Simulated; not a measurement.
**bcc W: surface energy of the (100) face by level of theory**

No measured value is used here.

| level (code) | value (J/m²) |
|---|---|
| LDA | 4.45 |
| PBE | 4.02 |
| PBEsol | 4.37 |
| r²SCAN | 4.41 |
| HSE06 | 4.72 |

Density-functional levels without +SOC have no spin–orbit coupling. Computed faces are unreconstructed. HSE06: exact exchange on metals is sensitive to the k mesh and can open a false gap. Values are at the level's own equilibrium cell; HSE06 at the r²SCAN cell. The program's density-functional and Hartree–Fock values are scalar-relativistic unless marked +SOC, with PAW data made under PBE.

The program is an electronic-structure code.
